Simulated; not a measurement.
## Nudged elastic band run: BH4NO

input.yaml

```yaml
crystal:
  periodic: [false, false, false]
  atoms:
    - { symbol: B, position_ang: [0.091245, -0.245182, 0.096392] }
    - { symbol: H, position_ang: [0.018949, -0.62581, 1.248661] }
    - { symbol: O, position_ang: [1.297181, -0.067119, -0.525575] }
    - { symbol: H, position_ang: [2.035617, -0.275413, 0.050068] }
    - { symbol: "N", position_ang: [-1.086019, 0.018231, -0.614452] }
    - { symbol: H, position_ang: [-2.004621, -0.093357, -0.21351] }
    - { symbol: H, position_ang: [-1.079851, 0.336751, -1.574782] }
basis:
  gaussian: { orbitals: def2-SVP }
hamiltonian:
  xc: pbe0
  dispersion: d4
neb:
  order_check: false
  images: 5
  f_tol: 0.05
  max_iterations: 60
  final_atoms:
    - { symbol: B, position_ang: [-0.65368971, -0.95837326, 0.22955944] }
    - { symbol: H, position_ang: [1.27831926, 0.17534289, 1.01053262] }
    - { symbol: O, position_ang: [1.33361889, 0.20013667, 0.04434394] }
    - { symbol: H, position_ang: [1.69924722, -0.6740949, -0.15236688] }
    - { symbol: "N", position_ang: [-1.28895315, -0.11391525, -0.65973339] }
    - { symbol: H, position_ang: [-2.26478963, -0.2554696, -0.90002579] }
    - { symbol: H, position_ang: [-0.83125188, 0.67447445, -1.10550793] }
  initial_path:
    images:
      - { positions_ang: [[0.091245, -0.245182, 0.096392], [0.018949, -0.62581, 1.248661], [1.297181, -0.067119, -0.525575], [2.035617, -0.275413, 0.050068], [-1.086019, 0.018231, -0.614452], [-2.004621, -0.093357, -0.21351], [-1.079851, 0.336751, -1.574782]] }
      - { positions_ang: [[0.06217363, -0.16303231, 0.06334234], [0.25179911, -0.41554626, 1.22917745], [1.40071306, -0.05675689, -0.30583478], [1.9849154, -0.51617466, 0.03171796], [-1.17078203, 0.01907144, -0.6676242], [-2.01271747, -0.32120481, -0.36198163], [-1.2436007, 0.50174448, -1.52199514]] }
      - { positions_ang: [[0.03310227, -0.08088262, 0.03029267], [0.48464921, -0.20528252, 1.20969389], [1.50424512, -0.04639478, -0.08609455], [1.93421381, -0.75693631, 0.01336791], [-1.25554505, 0.01991188, -0.72079639], [-2.02081395, -0.54905261, -0.51045326], [-1.40735041, 0.66673796, -1.46920827]] }
      - { positions_ang: [[0.0040309, 0.00126707, -0.00275699], [0.71749932, 0.00498122, 1.19021034], [1.60777718, -0.03603267, 0.13364567], [1.88351221, -0.99769797, -0.00498213], [-1.34030808, 0.02075232, -0.77396859], [-2.02891042, -0.77690042, -0.65892489], [-1.57110011, 0.83173145, -1.41642141]] }
      - { positions_ang: [[-0.2152093, -0.31861304, 0.07468182], [0.9044393, 0.06176845, 1.13031776], [1.51639108, 0.04269044, 0.10387843], [1.82209055, -0.88983028, -0.05411038], [-1.32318977, -0.02413687, -0.73589019], [-2.10753682, -0.60309014, -0.73929186], [-1.32448404, 0.77931245, -1.31278358]] }
      - { positions_ang: [[-0.43444951, -0.63849315, 0.15212063], [1.09137928, 0.11855567, 1.07042519], [1.42500499, 0.12141355, 0.07411118], [1.76066889, -0.78196259, -0.10323863], [-1.30607146, -0.06902606, -0.69781179], [-2.18616323, -0.42927987, -0.81965883], [-1.07786796, 0.72689345, -1.20914576]] }
      - { positions_ang: [[-0.65368971, -0.95837326, 0.22955944], [1.27831926, 0.17534289, 1.01053262], [1.33361889, 0.20013667, 0.04434394], [1.69924722, -0.6740949, -0.15236688], [-1.28895315, -0.11391525, -0.65973339], [-2.26478963, -0.2554696, -0.90002579], [-0.83125188, 0.67447445, -1.10550793]] }
```

Launched with:

```bash
$ dft run input.yaml --threads 1 --pin off --max-ram 2048MiB --backend cpu --events-out ev --progress --plain --runs-dir out
```

Output, in part (warnings, iteration lines, the closing report on the highest movable image, with atoms numbered from 0):

```
NEB end point (image 0): max|allowed force component| = 2.794e-3 eV/Å (the criterion of neb.relax_end_points is 1.000e-2)
NEB end point (image 6): max|allowed force component| = 6.444e-3 eV/Å (the criterion of neb.relax_end_points is 1.000e-2)
NEB iter   1: max|band force component| = 1.040e1 eV/Å  barrier→ = 6.3155 eV  barrier← = 1.8588 eV  Δτ_max = 0.2000 Å  (164 SCF iters)
NEB iter   2: max|band force component| = 3.269e0 eV/Å  barrier→ = 5.0481 eV  barrier← = 0.5914 eV  Δτ_max = 0.2000 Å  (145 SCF iters)
NEB iter   3: max|band force component| = 2.237e0 eV/Å  barrier→ = 4.7204 eV  barrier← = 0.2636 eV  Δτ_max = 0.1993 Å  (136 SCF iters)
NEB iter   4: max|band force component| = 2.341e0 eV/Å  barrier→ = 4.5314 eV  barrier← = 0.0747 eV  Δτ_max = 0.2000 Å  (130 SCF iters)
NEB iter   5: max|band force component| = 1.290e0 eV/Å  barrier→ = 4.7490 eV  barrier← = 0.2922 eV  Δτ_max = 0.1327 Å  (132 SCF iters)
NEB iter   6: max|band force component| = 8.929e-1 eV/Å  barrier→ = 4.6999 eV  barrier← = 0.2431 eV  Δτ_max = 0.2000 Å  (130 SCF iters)
NEB iter   7: max|band force component| = 1.185e1 eV/Å  barrier→ = 5.7227 eV  barrier← = 1.2660 eV  Δτ_max = 0.0981 Å  (130 SCF iters)
NEB iter   8: max|band force component| = 2.891e0 eV/Å  barrier→ = 4.7613 eV  barrier← = 0.3046 eV  Δτ_max = 0.0531 Å  (129 SCF iters)
NEB iter   9: max|band force component| = 1.271e0 eV/Å  barrier→ = 4.6699 eV  barrier← = 0.2131 eV  Δτ_max = 0.0999 Å  (121 SCF iters)
NEB iter  10: max|band force component| = 2.332e-1 eV/Å  barrier→ = 4.6258 eV  barrier← = 0.1691 eV  CI = image 4  Δτ_max = 0.0691 Å  (128 SCF iters)
NEB iter  11: max|band force component| = 5.414e-1 eV/Å  barrier→ = 4.6728 eV  barrier← = 0.2160 eV  CI = image 4  Δτ_max = 0.0343 Å  (126 SCF iters)
NEB iter  12: max|band force component| = 3.956e-1 eV/Å  barrier→ = 4.6869 eV  barrier← = 0.2301 eV  CI = image 4  Δτ_max = 0.0689 Å  (122 SCF iters)
NEB iter  13: max|band force component| = 1.548e-1 eV/Å  barrier→ = 4.6931 eV  barrier← = 0.2363 eV  CI = image 4  Δτ_max = 0.0378 Å  (124 SCF iters)
NEB iter  14: max|band force component| = 2.882e-1 eV/Å  barrier→ = 4.6949 eV  barrier← = 0.2382 eV  CI = image 4  Δτ_max = 0.0187 Å  (119 SCF iters)
NEB iter  15: max|band force component| = 2.870e-1 eV/Å  barrier→ = 4.6884 eV  barrier← = 0.2317 eV  CI = image 4  Δτ_max = 0.0188 Å  (121 SCF iters)
NEB iter  16: max|band force component| = 8.209e-2 eV/Å  barrier→ = 4.6897 eV  barrier← = 0.2330 eV  CI = image 4  Δτ_max = 0.0178 Å  (120 SCF iters)
NEB iter  17: max|band force component| = 7.158e-2 eV/Å  barrier→ = 4.6876 eV  barrier← = 0.2309 eV  CI = image 4  Δτ_max = 0.0156 Å  (119 SCF iters)
NEB iter  18: max|band force component| = 4.656e-2 eV/Å  barrier→ = 4.6864 eV  barrier← = 0.2296 eV  CI = image 4  Δτ_max = 0.0104 Å  (209 SCF iters)
NEB iter  19: max|band force component| = 9.828e-2 eV/Å  barrier→ = 4.6858 eV  barrier← = 0.2291 eV  CI = image 4  Δτ_max = 0.0169 Å  (24 SCF iters)
NEB iter  20: max|band force component| = 1.019e-1 eV/Å  barrier→ = 4.6855 eV  barrier← = 0.2288 eV  CI = image 4  Δτ_max = 0.0084 Å  (120 SCF iters)
NEB iter  21: max|band force component| = 6.676e-2 eV/Å  barrier→ = 4.6853 eV  barrier← = 0.2286 eV  CI = image 4  Δτ_max = 0.0168 Å  (116 SCF iters)
NEB iter  22: max|band force component| = 7.496e-2 eV/Å  barrier→ = 4.6853 eV  barrier← = 0.2286 eV  CI = image 4  Δτ_max = 0.0062 Å  (119 SCF iters)
NEB iter  23: max|band force component| = 3.177e-2 eV/Å  barrier→ = 4.6853 eV  barrier← = 0.2285 eV  CI = image 4  Δτ_max = 0.0000 Å  (224 SCF iters)
Total energy: -4268.25535625 eV, -156.8554912147 hartree
Atom 0 at    -0.375731    -0.425351     0.434467 Å, force    -0.001052     0.005418    -0.000353 eV/Å
Atom 1 at     0.950420    -0.261817     1.059521 Å, force    -0.000396     0.004839     0.002896 eV/Å
Atom 2 at     1.197933     0.209918     0.093541 Å, force    -0.004901    -0.006567     0.004471 eV/Å
Atom 3 at     1.658723    -0.511066    -0.369254 Å, force     0.006892    -0.004089    -0.006800 eV/Å
Atom 4 at    -1.168164    -0.092731    -0.646345 Å, force     0.001198     0.000668     0.000842 eV/Å
Atom 5 at    -2.151650    -0.330375    -0.670920 Å, force     0.002263    -0.004528    -0.002062 eV/Å
Atom 6 at    -0.839031     0.459524    -1.434208 Å, force    -0.004003     0.004259     0.001006 eV/Å
Dipole moment:     0.067634     0.043077    -0.646710 e Å
```

The run converged. The band force fell under the threshold earlier too, but the program's further tests of the path sent the band on. Neighbouring images differ by up to 2.2 eV, so the band resolves the path poorly. A vibrational analysis at the climbing image gives one clearly imaginary mode, 1005i cm⁻¹: a first-order saddle point. The orbitals stay closed-shell, which can raise the energy where a bond breaks towards radicals; this wasn't checked here.

Final band (atoms are numbered from 1 in the order of the input):

| image | path coordinate (Å) | energy (eV) | B1–H2 (Å) | B1–O3 (Å) | H2–O3 (Å) |
| --- | --- | --- | --- | --- | --- |
| 0 | 0.00 | 0.00 | 1.22 | 1.37 | 2.26 |
| 1 | 0.48 | 0.19 | 1.22 | 1.37 | 2.22 |
| 2 | 0.96 | 0.93 | 1.21 | 1.39 | 2.01 |
| 3 | 1.44 | 3.11 | 1.24 | 1.50 | 1.57 |
| 4 | 1.92 | 4.69 | 1.48 | 1.73 | 1.10 |
| 5 | 2.48 | 4.48 | 2.01 | 2.20 | 0.98 |
| 6 | 3.03 | 4.46 | 2.37 | 2.31 | 0.97 |

The run took 2.5 min on 1 thread of Arm Neoverse V2 (shared host), peak memory 0.11 GiB.
